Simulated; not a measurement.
We consider chalcopyrite AgAlS₂, described by LDA (plane waves, PAW).

Run with plane-wave cutoff 520 eV, 8×8×8 k mesh, Fermi–Dirac smearing 0.01 eV, no spin polarisation, scalar-relativistic PAW data made under PBE.

On both sides of the equilibrium volume: at 19.656 Å³/atom the pressure is 1.75 GPa and the direct gap at Γ 1.895 eV; at 20.458 Å³/atom they are -1.56 GPa and 1.747 eV. The fitted bulk modulus is 82.4 GPa.

Task: Work out the volume deformation potential of this gap and its pressure coefficient, in two ways.

Result: a_V = dE_g/d ln V = (1.747 − 1.895)/ln(20.458/19.656) = -3.70 eV. Since dP = −B d ln V, dE_g/dP = −a_V/B = 45 meV/GPa. Straight from the pressures: (1.895 − 1.747)/(1.75 − (-1.56)) = 45 meV/GPa. At this level and over this range the gap at Γ widens under pressure.

Spin–orbit coupling is not included.
